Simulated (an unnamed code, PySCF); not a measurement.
## Diamond-structure Si: smallest direct gap on the k points sampled by level of theory

No measured value is used here.

```json
[
 {"level (code)": "PBE (unnamed code)", "value (eV)": "2.56"},
 {"level (code)": "r²SCAN (unnamed code)", "value (eV)": "2.74"},
 {"level (code)": "r²SCAN0 (unnamed code)", "value (eV)": "4.02"},
 {"level (code)": "Hartree–Fock (unnamed code)", "value (eV)": "9.04"},
 {"level (code)": "G0W0@PBE (PySCF)", "value (eV)": "3.28 ± 0.03"}
]
```

At these levels the smallest gap is indirect and lower: PBE 0.57, r²SCAN 0.76, r²SCAN0 1.84, Hartree–Fock 6.34, G0W0@PBE 1.24 eV. Computed values are for a static lattice.  A ± on a computed value is a rough bar: the spread of its extrapolation, a floor set from checks against published values, or a statistical error. Values are at the measured cell. Cutoffs and k meshes differ between the levels. The unnamed code's density-functional and Hartree–Fock values are scalar-relativistic unless marked +SOC, with PAW data made under PBE.

The unnamed code is an electronic-structure program.
